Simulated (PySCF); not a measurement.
**ULC-VV10/pc-1 (ddCOSMO chlorobenzene, nlc grid 1) run of C3H3N (SMILES C[C]C#N)**

Aim: the vertical ionisation energy of C3H3N at ULC-VV10/pc-1 (ddCOSMO chlorobenzene, nlc grid 1), from 2 runs. 

Program for the calculation: PySCF 2.14.0.

2 further runs of the same task are left out: 2 set aside as unsound or not needed.

### Step 1. The structure to begin with

C3H3N: 7 atoms, total charge 0, spin state triplet. SMILES: `C[C]C#N`. The coordinates come from a GFN2-xTB relaxation.

Bond lengths: C1–C2 1.425 Å, C2–C3 1.275 Å, C3–N4 1.197 Å, C1–H5 1.094 Å, C1–H6 1.095 Å, C1–H7 1.095 Å. Angles: C1–C2–C3 179.9°, C2–C3–N4 179.9°, C2–C1–H5 110.6°, C2–C1–H6 110.6°, C2–C1–H7 110.6°, H5–C1–H6 108.3°, H5–C1–H7 108.3°, H6–C1–H7 108.3°.

### Step 2. Energy and one-electron properties at ULC-VV10/pc-1 (ddCOSMO chlorobenzene, nlc grid 1)

Contents of job.py:

```python
from pyscf import gto, dft, solvent

molecule = gto.Mole()
molecule.atom = '''
C     -1.062650     1.459530    -0.421995
C      0.481559    -0.661177     0.188255
C      1.861305    -2.557763     0.739979
N      3.159150    -4.337753     1.254400
H     -2.008779     1.171951    -2.238456
H     -2.510539     1.746277     1.026915
H      0.079973     3.178916    -0.549117
'''
molecule.spin = 2
molecule.basis = 'pc-1'
molecule.charge = 0
molecule.unit = 'bohr'
molecule.verbose = 4
molecule.max_memory = 1860
molecule.build()

mf = dft.UKS(molecule)
mf.xc = 'lc-vv10'
mf = mf.ddCOSMO()
mf.with_solvent.eps = 5.6968  # chlorobenzene
mf.nlcgrids.level = 1
mf.kernel()

etot = mf.e_tot
print(f'total energy: {etot:.8f} hartree')
mf.analyze()
quad = mf.quad_moment()
```

Command:

```
$ OMP_NUM_THREADS=1 python job.py
```

What it wrote:

```text
PySCF version 2.14.0

[INPUT] num. atoms = 7
[INPUT] num. electrons = 28
[INPUT] charge = 0
[INPUT] spin (= nelec alpha-beta = 2S) = 2
[INPUT] symmetry False subgroup None
[INPUT] Mole.unit = bohr
[INPUT] Symbol           X                Y                Z      unit          X                Y                Z       unit  Magmom
[INPUT]  1 C     -0.562330163184   0.772350014654  -0.223310137122 AA   -1.062650000000   1.459530000000  -0.421995000000 Bohr   0.0
[INPUT]  2 C      0.254830048513  -0.349879800784   0.099620255842 AA    0.481559000000  -0.661177000000   0.188255000000 Bohr   0.0
[INPUT]  3 C      0.984960188571  -1.353509890534   0.391580023359 AA    1.861305000000  -2.557763000000   0.739979000000 Bohr   0.0
[INPUT]  4 N      1.671750185878  -2.295440034200   0.663799893378 AA    3.159150000000  -4.337753000000   1.254400000000 Bohr   0.0
[INPUT]  5 H     -1.063000068575   0.620169761515  -1.184539902847 AA   -2.008779000000   1.171951000000  -2.238456000000 Bohr   0.0
[INPUT]  6 H     -1.328520025926   0.924089992354   0.543420015552 AA   -2.510539000000   1.746277000000   1.026915000000 Bohr   0.0
[INPUT]  7 H      0.042319889089   1.682209902629  -0.290580202529 AA    0.079973000000   3.178916000000  -0.549117000000 Bohr   0.0

nuclear repulsion = 88.2525609904997
number of shells = 18
number of NR pGTOs = 117
number of NR cGTOs = 71
basis = pc-1
ecp = {}

******** <class 'pyscf.solvent._attach_solvent.ddCOSMOUKS'> ********
method = ddCOSMOUKS
initial guess = minao
damping factor = 0
level_shift factor = 0
DIIS = <class 'pyscf.scf.diis.CDIIS'>
diis_start_cycle = 1
diis_space = 8
diis_damp = 0
SCF conv_tol = 1e-09
SCF conv_tol_grad = None
SCF max_cycles = 50
direct_scf = True
direct_scf_tol = 1e-13
number electrons alpha = 15  beta = 13
XC library pyscf.dft.libxc version 7.0.0
[... 46 lines left out ...]
WARN: HOMO -0.178579125252885 >= LUMO -0.178585979728036
[... 8 lines left out ...]
Solvent Energy = -0.0037172235113914
[... 11 lines left out ...]
Solvent Energy = -0.00811248835587663
[... 11 lines left out ...]
Solvent Energy = -0.00745853515216398
[... 11 lines left out ...]
Solvent Energy = -0.00733823632675312
[... 11 lines left out ...]
Solvent Energy = -0.00730443453771188
[... 11 lines left out ...]
Solvent Energy = -0.00730096713107831
[... 11 lines left out ...]
Solvent Energy = -0.00730076391109138
[... 2 lines left out ...]
total energy: -170.47636839 hartree
[... 2 lines left out ...]
Nuclear Repulsion Energy =              88.252560990499731
[... 1 line left out ...]
Two-electron Energy =                  144.491047367901388
[... 1 line left out ...]
DFT Exchange-Correlation Energy =      -23.969961672463015
[... 4 lines left out ...]
MO #2   energy= -10.2064912468915  | -10.1890891923656  occ= 1 | 1
[... 2 lines left out ...]
MO #71  energy= 3.73202269855984   | 3.74284969045997   occ= 0 | 0
[... 61 lines left out ...]
spin_pop of  4 H 1s        0.04649
spin_pop of  4 H 2s        0.00020
spin_pop of  4 H 2px       0.00001
spin_pop of  4 H 2py       0.00004
spin_pop of  4 H 2pz       0.00004
spin_pop of  5 H 1s        0.04658
spin_pop of  5 H 2s        0.00020
spin_pop of  5 H 2px      -0.00000
spin_pop of  5 H 2py       0.00001
spin_pop of  5 H 2pz       0.00008
spin_pop of  6 H 1s        0.04653
spin_pop of  6 H 2s        0.00020
spin_pop of  6 H 2px       0.00009
spin_pop of  6 H 2py      -0.00004
spin_pop of  6 H 2pz       0.00005
 ** Mulliken Spin Density (per atom)  **
spin density of  0 C =     -0.08569
spin density of  1 C =      1.37228
spin density of  2 C =     -0.45098
spin density of  3 N =      1.02391
spin density of  4 H =      0.04678
spin density of  5 H =      0.04688
spin density of  6 H =      0.04682
 ** Mulliken pop alpha/beta on meta-lowdin orthogonal AOs **
 ** Mulliken pop       alpha | beta **
pop of  0 C 1s        0.99992 | 0.99992
pop of  0 C 2s        0.48785 | 0.50043
pop of  0 C 3s        0.00153 | 0.00143
[... 68 lines of this table left out ...]
In total            15.00000 | 13.00000
 ** Mulliken atomic charges   ( Nelec_alpha | Nelec_beta ) **
charge of  0C =     -0.30409  (     3.10920      3.19489 )
charge of  1C =      0.04700  (     3.66264      2.29036 )
charge of  2C =      0.05883  (     2.74509      3.19607 )
charge of  3N =     -0.25032  (     4.13711      3.11320 )
charge of  4H =      0.14949  (     0.44865      0.40186 )
charge of  5H =      0.14953  (     0.44868      0.40180 )
charge of  6H =      0.14956  (     0.44863      0.40181 )
Dipole moment(X, Y, Z, Debye): -3.15403,  4.33120, -1.25068
Traceless quadrupole moment (Debye*A):
```

Run time: 61 s. Hardware: 1 thread of Arm Neoverse V1, shared host; peak memory 0.36 GiB.

Atomic charges (e):

```csv
atom,Mulliken
C1,-0.183
C2,-0.033
C3,-0.101
N4,-0.210
H5,+0.176
H6,+0.176
H7,+0.176
```

### Step 3. The doublet cation at the same level

Contents of input.py:

```python
from pyscf import gto, dft, solvent

mol = gto.M(
    atom='''
C     -1.062650     1.459530    -0.421995
C      0.481559    -0.661177     0.188255
C      1.861305    -2.557763     0.739979
N      3.159150    -4.337753     1.254400
H     -2.008779     1.171951    -2.238456
H     -2.510539     1.746277     1.026915
H      0.079973     3.178916    -0.549117
''',
    basis='pc-1',
    verbose=4,
    charge=1,
    max_memory=1860,
    spin=1,
    unit='bohr',
)

calc0 = dft.UKS(mol, xc='lc-vv10')
calc0 = calc0.ddCOSMO()
calc0.with_solvent.eps = 5.6968  # chlorobenzene
calc0.nlcgrids.level = 1
calc0.kernel()
if not calc0.converged:
    calc0 = calc0.newton().run(calc0.mo_coeff, calc0.mo_occ)

energy = calc0.e_tot
print(f'total energy: {energy:.8f} hartree')
calc0.analyze()
quad = calc0.quad_moment()
```

Command:

```
$ OMP_NUM_THREADS=1 python input.py
```

What it wrote:

```text
PySCF version 2.14.0

[INPUT] num. atoms = 7
[INPUT] num. electrons = 27
[INPUT] charge = 1
[INPUT] spin (= nelec alpha-beta = 2S) = 1
[INPUT] symmetry False subgroup None
[INPUT] Mole.unit = bohr
[INPUT] Symbol           X                Y                Z      unit          X                Y                Z       unit  Magmom
[INPUT]  1 C     -0.562330163184   0.772350014654  -0.223310137122 AA   -1.062650000000   1.459530000000  -0.421995000000 Bohr   0.0
[INPUT]  2 C      0.254830048513  -0.349879800784   0.099620255842 AA    0.481559000000  -0.661177000000   0.188255000000 Bohr   0.0
[INPUT]  3 C      0.984960188571  -1.353509890534   0.391580023359 AA    1.861305000000  -2.557763000000   0.739979000000 Bohr   0.0
[INPUT]  4 N      1.671750185878  -2.295440034200   0.663799893378 AA    3.159150000000  -4.337753000000   1.254400000000 Bohr   0.0
[INPUT]  5 H     -1.063000068575   0.620169761515  -1.184539902847 AA   -2.008779000000   1.171951000000  -2.238456000000 Bohr   0.0
[INPUT]  6 H     -1.328520025926   0.924089992354   0.543420015552 AA   -2.510539000000   1.746277000000   1.026915000000 Bohr   0.0
[INPUT]  7 H      0.042319889089   1.682209902629  -0.290580202529 AA    0.079973000000   3.178916000000  -0.549117000000 Bohr   0.0

nuclear repulsion = 88.2525609904997
number of shells = 18
number of NR pGTOs = 117
number of NR cGTOs = 71
basis = pc-1
ecp = {}

******** <class 'pyscf.solvent._attach_solvent.ddCOSMOUKS'> ********
method = ddCOSMOUKS
initial guess = minao
damping factor = 0
level_shift factor = 0
DIIS = <class 'pyscf.scf.diis.CDIIS'>
diis_start_cycle = 1
diis_space = 8
diis_damp = 0
SCF conv_tol = 1e-09
SCF conv_tol_grad = None
SCF max_cycles = 50
direct_scf = True
direct_scf_tol = 1e-13
number electrons alpha = 14  beta = 13
XC library pyscf.dft.libxc version 7.0.0
[... 41 lines left out ...]
Solvent Energy = -8.26394337892576e-05
[... 7 lines left out ...]
Solvent Energy = -0.104846532320827
[... 11 lines left out ...]
Solvent Energy = -0.0872014438624538
[... 11 lines left out ...]
Solvent Energy = -0.0844780556992491
[... 11 lines left out ...]
Solvent Energy = -0.0843689436962937
[... 11 lines left out ...]
Solvent Energy = -0.0843528623880839
[... 11 lines left out ...]
Solvent Energy = -0.0843422909072928
[... 11 lines left out ...]
Solvent Energy = -0.0843400666057209
[... 11 lines left out ...]
Solvent Energy = -0.084341372089894
[... 11 lines left out ...]
Solvent Energy = -0.0843430034454026
[... 11 lines left out ...]
Solvent Energy = -0.0843430173702668
[... 2 lines left out ...]
total energy: -170.18806197 hartree
[... 2 lines left out ...]
Nuclear Repulsion Energy =              88.252560990499731
[... 1 line left out ...]
Two-electron Energy =                  137.072002772284350
[... 1 line left out ...]
DFT Exchange-Correlation Energy =      -23.562947129298529
[... 4 lines left out ...]
MO #2   energy= -10.4048114389432  | -10.3925696745645  occ= 1 | 1
[... 2 lines left out ...]
MO #71  energy= 3.59560642834282   | 3.60073083050493   occ= 0 | 0
[... 65 lines left out ...]
spin_pop of  4 H 2pz       0.00004
spin_pop of  5 H 1s        0.02243
spin_pop of  5 H 2s        0.00014
spin_pop of  5 H 2px       0.00004
spin_pop of  5 H 2py       0.00000
spin_pop of  5 H 2pz       0.00000
spin_pop of  6 H 1s       -0.00359
spin_pop of  6 H 2s       -0.00008
spin_pop of  6 H 2px       0.00000
spin_pop of  6 H 2py      -0.00001
spin_pop of  6 H 2pz       0.00004
 ** Mulliken Spin Density (per atom)  **
spin density of  0 C =     -0.03940
spin density of  1 C =      0.66434
spin density of  2 C =     -0.27591
spin density of  3 N =      0.58391
spin density of  4 H =      0.04811
spin density of  5 H =      0.02261
spin density of  6 H =     -0.00365
 ** Mulliken pop alpha/beta on meta-lowdin orthogonal AOs **
 ** Mulliken pop       alpha | beta **
pop of  0 C 1s        0.99992 | 0.99992
pop of  0 C 2s        0.49806 | 0.50370
pop of  0 C 3s        0.00177 | 0.00171
[... 68 lines of this table left out ...]
In total            14.00000 | 13.00000
 ** Mulliken atomic charges   ( Nelec_alpha | Nelec_beta ) **
charge of  0C =     -0.30040  (     3.13050      3.16990 )
charge of  1C =      0.43686  (     3.11374      2.44940 )
charge of  2C =      0.12252  (     2.80078      3.07669 )
charge of  3N =      0.08056  (     3.75167      3.16776 )
charge of  4H =      0.20103  (     0.42354      0.37543 )
charge of  5H =      0.22012  (     0.40124      0.37864 )
charge of  6H =      0.23930  (     0.37853      0.38217 )

WARN: System has nonzero charge 1; the dipole moment is origin-dependent.
Location of origin: [0. 0. 0.]

Dipole moment(X, Y, Z, Debye): -0.43951,  0.81090, -0.14126
Traceless quadrupole moment (Debye*A):
```

Wall time 80 s (1 thread of Arm Neoverse V1, shared host); peak memory 0.36 GiB.

Atomic charges (e):

```csv
atom,Mulliken
C1,-0.159
C2,+0.357
C3,-0.006
N4,+0.040
H5,+0.240
H6,+0.256
H7,+0.271
```

### Step 4. Outcome

Level: ULC-VV10/pc-1 (ddCOSMO chlorobenzene, nlc grid 1).

| quantity | value |
| --- | --- |
| triplet C3H3N: total energy | -170.47637 Eh |
| triplet C3H3N: dipole moment | 5.50 D |
| triplet C3H3N: HOMO energy (highest over α and β) | -10.09 eV |
| triplet C3H3N: LUMO energy (lowest over α and β) | -0.25 eV |
| triplet C3H3N: solvent term in the energy | -19.2 kJ/mol |
| triplet C3H3N: ⟨S²⟩ | 2.096 |
| doublet cation: total energy | -170.18806 Eh |
| doublet cation: HOMO energy (highest over α and β) | -13.51 eV |
| doublet cation: LUMO energy (lowest over α and β) | -5.50 eV |
| doublet cation: solvent term in the energy | -221.4 kJ/mol |
| doublet cation: ⟨S²⟩ | 0.799 |
| vertical ionisation energy (to the doublet cation) | 7.845 eV |

Removing an electron at fixed nuclei costs 7.85 eV (181 kcal/mol). The continuum is in equilibrium with both charges, so this lies below a true vertical value in solution, where the slow polarisation stays frozen. Mulliken charges (triplet C3H3N) run from -0.21 on N4 to +0.18 on H6; they depend strongly on the basis. Mulliken charges (doublet cation) run from -0.16 on C1 to +0.36 on C2; they depend strongly on the basis.
